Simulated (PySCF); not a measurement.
Simulated absorption spectrum

C3H7F.
SMILES: `CCCF`

Method used: PySCF 2.14.0, density-fitted response routines, TDDFT CAM-B3LYP/def2-SVPD, vertical, gas phase, core orbitals frozen in the response. One conformer (not necessarily the lowest) at the GFN2-xTB geometry, without solvent, vibrations or thermal averaging. Torsions of this conformer, `[CH3:1][CH2:2][CH2:3][F:4]`: C1–C2–C3–F4 180°.

Broadening: Gaussians 0.5 eV wide at half height, area fixed by f = 4.319×10⁻⁹ ∫ε dν̃. The cross-section is σ = 3.8235×10⁻²¹ ε cm², given in Mb (10⁻¹⁸ cm²). The width is an assumption, not a result. The curve ends short of the highest state used, and states not computed would add to its high-energy end.

```tsv
E (eV)	σ (Mb)
8.30	0.01
8.34	0.01
8.37	0.02
8.41	0.03
8.44	0.05
8.48	0.08
8.51	0.12
8.55	0.19
8.58	0.26
8.62	0.39
8.66	0.58
8.69	0.75
8.73	1.03
8.76	1.28
8.80	1.66
8.83	1.97
8.87	2.40
8.90	2.72
8.94	3.13
8.97	3.40
9.01	3.70
9.04	3.85
9.08	3.96
9.11	3.97
9.15	3.88
9.18	3.75
9.22	3.51
9.25	3.28
9.29	2.96
9.32	2.72
9.36	2.41
9.39	2.21
9.43	2.00
9.46	1.92
9.50	1.95
9.53	2.09
```

Question: Where are the band maxima, and which computed states make them?

Answer: 136 nm (9.10 eV), ε about 1000, made up of S1 (54%) and S2 (37%) (ε in L mol⁻¹ cm⁻¹; maxima over ε = 5, shares over 10%). At its high-energy end, 9.53 eV, the curve is still rising (ε about 550, from S3, S6 and S8). The states used: S1 9.05 eV (f 0.011); S2 9.09 eV (f 0.0072); S3 9.38 eV (f 0.0035); S4 9.39 eV (f 0.0006); S5 9.92 eV (f 0.0051); S6 10.07 eV (f 0.028); S7 10.11 eV (f 0.035); S8 10.13 eV (f 0.121).

Question: What would ε be at 9.10 eV, the highest of these maxima, with half the width (0.25 eV)?

Answer: About 1830 L mol⁻¹ cm⁻¹ against 1040, a factor of about 1.8; a lone state at its own centre would give exactly 2.

Question: Coming from long wavelengths, where does ε first pass 100 L mol⁻¹ cm⁻¹?

Answer: At about 144 nm (8.62 eV), 0.44 eV below S1.

Timing: the TDDFT CAM-B3LYP/def2-SVPD run behind this (11 atoms in its input) took 11 s of wall time on one thread (processor not recorded).
